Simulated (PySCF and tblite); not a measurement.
The numbers below are computed, except where a source is named.
1,3-Pentadiene, (E)-, C₅H₈, numbered as in [CH2:1]=[CH:2]/[CH:3]=[CH:4]/[CH3:5].

The ensemble was built from 60 distance-geometry starts (ETKDG and KDG, MMFF94s, GFN2-xTB) and rests on PBE0-D3(BJ)/def2-SVP geometries. Energies: TPSS-D3(BJ)/def2-TZVP, with GFN2-xTB thermal terms (modes under about 100 cm⁻¹ blended into free rotors). Symmetry numbers and mirror images are counted. Conformers within 3 kcal/mol (GFN2-xTB free energy) were kept, 3 at most. Couplings: B3LYP/6-31G* with pcJ-1 on H (gas phase; spin-dipole term only for pairs with B, N, F, Si or P). Couplings are for ¹H. H–H couplings come out 0.1 to 0.9 Hz lower than with pcJ-1 on all atoms. Of two unlike H on one atom, a is the less shielded (PBE0/pcSseg-1). (PySCF 2.14, tblite 0.8.)

Torsions listed: C1–C2–C3–C4. Of a mirror pair one member is shown.

| conformer | shape | weight % |
| --- | --- | --- |
| 1 | 180° | 99.3 |
| 2 | 29° | 0.7 |

Dihedral angles along the coupling paths:

| coupling | conformer | dihedral (°) |
| --- | --- | --- |
| ³J(H1b,H2) | 1 | 0 |
| ³J(H1b,H2) | 2 | -3 |
| ³J(H1a,H2) | 1 | -180 |
| ³J(H1a,H2) | 2 | 177 |
| ³J(H2,H3) | 1 | 180 |
| ³J(H2,H3) | 2 | -26 |
| ³J(H3,H4) | 1 | 180 |
| ³J(H3,H4) | 2 | 177 |

(1) What are these vicinal couplings in each conformer, and averaged?

Results:

(1) 
| coupling | conformer | dihedral (°) | J (Hz) | average (Hz) |
| --- | --- | --- | --- | --- |
| ³J(H1b,H2) | 1 | 0 | 11.2 | 11.2 |
| ³J(H1b,H2) | 2 | -3 | 12.0 | 11.2 |
| ³J(H1a,H2) | 1 | -180 | 16.8 | 16.8 |
| ³J(H1a,H2) | 2 | 177 | 17.4 | 16.8 |
| ³J(H2,H3) | 1 | 180 | 10.4 | 10.4 |
| ³J(H2,H3) | 2 | -26 | 6.6 | 10.4 |
| ³J(H3,H4) | 1 | 180 | 14.4 | 14.4 |
| ³J(H3,H4) | 2 | 177 | 15.0 | 14.4 |

Time and hardware: the calculation behind this (13 atoms in its input) took 2.2 min of wall time on one thread of Arm Neoverse V1. The host was shared with other jobs, which can slow a run.
